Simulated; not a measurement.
Job for the program: R-r2SCAN/def2-TZVPPD on H2O (SMILES O) with ghost functions, monomers drawn apart or pushed together. Files ending in .json are basis or fitting sets from the Basis Set Exchange.

Input:
```yaml
crystal:
  periodic: [false, false, false]
  atoms:
    - {symbol: O, position_ang: [0.13675347, 0.07344211, -0.50661807]}
    - {symbol: H, position_ang: [-0.67679926, 0.52212721, -0.75763626]}
    - {symbol: H, position_ang: [0.11647602, 0.04017528, 0.45891257]}
basis:
  gaussian:
    orbitals: def2-TZVPPD.json
    ghost_atoms:
      - {symbol: C, position_ang: [-0.34211865, -0.61357736, 3.80344068]}
      - {symbol: C, position_ang: [0.28620775, 0.55381193, 3.85364436]}
      - {symbol: H, position_ang: [-1.42160877, -0.68241881, 3.86525589]}
      - {symbol: H, position_ang: [0.19766493, -1.54738574, 3.70238625]}
      - {symbol: H, position_ang: [1.36582561, 0.62302018, 3.79582387]}
      - {symbol: H, position_ang: [-0.25391399, 1.48712516, 3.95842916]}
hamiltonian:
  xc: {name: r2SCAN}
scf: {lower_state_search: off}
```

The head of its log:

```
WARN dft: RAYON_NUM_THREADS=1 ignored (pool sized by the plan → 1); use --threads N
Functional definition: r2SCAN
these checks for a lower state are left out or cut short: stability, starts, cluster_reference, orbital_swaps, neighbouring_geometries, increment
integrals: 0.08 GiB planned
822 factors; their error is unknown
mean field: 0.76 GiB planned
mean field evaluation 1: about -2074.8514 eV, gradient 5.5e1 eV
mean field evaluation 2: about -2060.4326 eV, gradient 1.0e2 eV
```

**Question.** Give the final energy of this run.

**Answer.** -76.4255 hartree.
